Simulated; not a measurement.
We consider fcc Rh, described by PBE (plane waves, PAW).

Run with plane-wave cutoff 500 eV, 20×20×1 k mesh (along the axes of the cell as run), Fermi–Dirac smearing 0.1 eV, scalar-relativistic PAW data made under PBE.

Task: Estimate the surface energy of the (100) face and work function of the (100) face that the calculation returns.

Result: 
* **surface energy of the (100) face**: 2.40 J/m²
* **work function of the (100) face**: 5.07 eV

The slab of 8 atoms is relaxed and unreconstructed.

The computed numbers hold no vibrational or temperature effects.
